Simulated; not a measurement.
Two isomers of C3H6O3: A = `COCOC=O`, B = `COCC(=O)O`.

Computed with an electronic-structure code on PBE0-D4/def2-TZVP structures; ΔE is electronic, products minus reactants. CCSD(T)/CBS adds triple-zeta CCSD(T) − MP2 to the extrapolated MP2 energy (def2 sets, frozen cores). DFT in def2-TZVPP. Each species was taken in one conformer, which may not be the lowest.

(1) Which isomer does CCSD(T)/CBS put lower? Give the gap. (An estimate is asked.)

(2) Give E(B) − E(A) in kJ/mol with r2SCAN-D4, PBE-D4, PBE0-D4, MP2/def2-TZVPP, ωB97M-V, B2PLYP, CCSD/def2-TZVPP. (Estimate.)

Largest T1 diagnostic: 0.014.

Results:

(1) The program gave: B, by 33.7 kJ/mol.

(2) The calculation gave: r2SCAN-D4 -33.3, PBE-D4 -33.9, PBE0-D4 -36.4, MP2/def2-TZVPP -33.8, ωB97M-V -34.9, B2PLYP -29.9, CCSD/def2-TZVPP -31.8. None reverses the order clearly.

In def2-TZVPP, CCSD(T) changes the Hartree–Fock value by −4.0 kJ/mol (the triples alone add +0.5 kJ/mol) and MP2 changes it by −6.6 kJ/mol.

Wall times of runs on species here (12 atoms): PBE-D4/def2-TZVPP single point (2 runs), 1.1 to 2.5 s each; PBE0-D4/def2-TZVP vibrational analysis, 3.2 min. They ran on 4 threads of AMD EPYC 9R45 (where recorded). Some hosts were shared with other jobs. The program was a development build.
